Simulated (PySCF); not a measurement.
# The electron affinity along group 16

All values are computed (PySCF 2.14, energy differences of UHF-based or UKS calculations, no spin-orbit coupling). Values in eV. The last column holds reference values (measured affinities from photodetachment; the arrow runs from anion to atom). Unmarked ones compare directly (S terms, centres of terms, or small fine structure); those marked * lie between the lowest fine-structure levels and include a spin-orbit shift.

| element | configurations | MP2 (valence) | CCSD(T) (valence) | PBE0 | MP2 (valence and next inner shell) | SCS-MP2 (valence and next inner shell) | CCSD(T) (valence and next inner shell) | reference |
| --- | --- | --- | --- | --- | --- | --- | --- | --- |
| O (x2c-TZVPPall with one added diffuse shell each of s, p, d type, spin-free X2C) | [He] 2s2 2p5 → [He] 2s2 2p4 | 1.353 | 1.268 | 1.367 | 1.357 | 1.314 | 1.272 | 1.461 |
| S (x2c-TZVPPall with one added diffuse shell each of s, p, d type, spin-free X2C) | [Ne] 3s2 3p5 → [Ne] 3s2 3p4 | 1.876 | 1.883 | 2.052 | 1.877 | 1.870 | 1.883 | 2.077 * |
| Se (x2c-TZVPPall with one added diffuse shell each of s, p, d type, spin-free X2C) | [Ar] 3d10 4s2 4p5 → [Ar] 3d10 4s2 4p4 | 1.803 | 1.846 | 2.011 | 1.836 | 1.817 | 1.857 | 2.021 * |
| Te (x2c-TZVPPall with one added diffuse shell each of s, p, d, f type, spin-free X2C) | [Kr] 4d10 5s2 5p5 → [Kr] 4d10 5s2 5p4 | 1.844 | 1.908 | 2.047 | 1.897 | 1.869 | 1.924 | 1.971 * |
| Po (x2c-TZVPPall with one added diffuse shell each of s, p, d, f type, spin-free X2C) | [Xe] 4f14 5d10 6s2 6p5 → [Xe] 4f14 5d10 6s2 6p4 | 1.697 | 1.776 | 1.910 | 1.792 | 1.749 | 1.807 | n/a |

The highest occupied level of the anion is positive for O⁻ at PBE0; S⁻ at PBE0; Se⁻ at PBE0, so there the basis helps to hold the electron.

For Po a determinant mixes LS terms or the coupling is close to jj, so these rows are model values.

"Valence" correlates the outer s and p shells and, in groups 3 to 12 and the f block, the outer d or f shell, open or full, or the next shell where the ion has no valence electron left; the wider scheme adds the next inner shell.
